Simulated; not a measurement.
The input, for the program:

```yaml
crystal:
  periodic: [false, false, false]
  atoms:
    - {symbol: H, position_ang: [-2.432860, 0.000000, -0.000002]}
    - {symbol: H, position_ang: [-1.544860, 0.000000, -0.000001]}
    - {symbol: Si, position_ang: [0.085140, 0.000000, 0.000000]}
    - {symbol: H, position_ang: [0.535114, -1.416253, 0.000001]}
    - {symbol: H, position_ang: [0.535115, 0.708126, -1.226511]}
    - {symbol: H, position_ang: [0.535113, 0.708127, 1.226511]}
basis:
  gaussian: {orbitals: STO-3G}
magnetization: {spin_polarized: false, initial_magnetization: 1}
correlation: {method: fic_mrcisd_q_relaxed, electrons: outside_noble_gas, active_space: {window: {electrons: 5, orbitals: 7}}}
accuracy: high
```

```sh
$ dft run in.yaml --threads 1 --pin off --events-out ev --progress --plain --max-ram 2393MiB
```

Output:

```
223 factors; integrals over basis functions are off by at most 1.6e-8 eV
mean field evaluation 1: about -7845.8850 eV, gradient 6.8e0 eV
mean field evaluation 2: about -7845.8986 eV, gradient 6.7e0 eV
mean field evaluation 4: about -7846.2477 eV, gradient 3.6e-1 eV
mean field evaluation 8: about -7846.2485 eV, gradient 1.2e-4 eV
mean field -7846.24850081 eV, -288.3443140267 hartree, gradient 1.7e-8 eV, S^2 0.750000; 0 other end points of the search recorded, 0 dependent functions left out
reference -7846.24850081 eV, -288.3443140267 hartree; 10, 9 occupied and 4, 5 virtual orbitals, 223 factors
state -7847.50195504 eV, -288.3903776197 hartree
contracted CI cycle   1: correlation 0.00000000 eV, 0.0000000000 hartree, residual 6.08e0 eV
contracted CI cycle   2: correlation -0.98258181 eV, -0.0361092154 hartree, residual 1.37e0 eV
contracted CI cycle   3: correlation -1.02693411 eV, -0.0377391326 hartree, residual 2.70e-1 eV
contracted CI cycle   4: correlation -1.02859421 eV, -0.0378001400 hartree, residual 8.28e-2 eV
contracted CI cycle   5: correlation -1.02877393 eV, -0.0378067444 hartree, residual 3.03e-2 eV
contracted CI cycle   6: correlation -1.02879850 eV, -0.0378076474 hartree, residual 1.12e-2 eV
contracted CI cycle   7: correlation -1.02880164 eV, -0.0378077629 hartree, residual 3.26e-3 eV
contracted CI cycle   8: correlation -1.02880187 eV, -0.0378077713 hartree, residual 1.08e-3 eV
contracted CI cycle   9: correlation -1.02880189 eV, -0.0378077722 hartree, residual 3.35e-4 eV
contracted CI cycle  10: correlation -1.02880189 eV, -0.0378077722 hartree, residual 1.14e-4 eV
contracted CI cycle  11: correlation -1.02880189 eV, -0.0378077723 hartree, residual 3.48e-5 eV
contracted CI cycle  12: correlation -1.02880189 eV, -0.0378077723 hartree, residual 1.07e-5 eV
state -7847.50195504 eV, -288.3903776197 hartree; corrected -7848.56139833 eV, -288.4293114428 hartree
Total energy: -7848.56139833 eV, -288.4293114428 hartree
```

Natural occupations: 1.9743 1.9681 1.0002 0.0305 0.0257 0.0009 0.0003.

Ran on 1 thread of Arm Neoverse V1, shared host: 1.7 s wall, 0.11 GiB peak host memory.
